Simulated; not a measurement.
Spectroscopic constants of Cl$_{2}$, closed-shell singlet (the spin of the measured ground state).

The constants come from a fifth-degree fit in 1/R (seven points, main isotopes). Runs in def2 and cc sets follow the lowest solution found near the PBE0 minimum. The singlet is held restricted.

Frozen-core correlation.

Codes used: the program with Gaussian orbitals.

Energies at CCSD(T)/def2-QZVPP:

```csv
R (Å),E (hartree)
1.843458,-919.47006447
1.893013,-919.47654234
1.938604,-919.47986785
1.990142,-919.48120509
2.041679,-919.48051794
2.101146,-919.47781502
2.170523,-919.47280377
```

### Question
With a reduced mass of 17.4844 u, find the minimum, the force constant and the constants.

### Answer
A fifth-degree polynomial in 1/R puts the minimum at r_e = 1.9964 Å with force constant 321 N/m. Then ω_e = (1/2πc)√(k/μ) = 558 cm⁻¹ and B_e = h/(8π²cμr_e²) = 0.2419 cm⁻¹; the cubic and quartic terms give α_e = 0.0015 and ω_e x_e = 2.6 cm⁻¹.
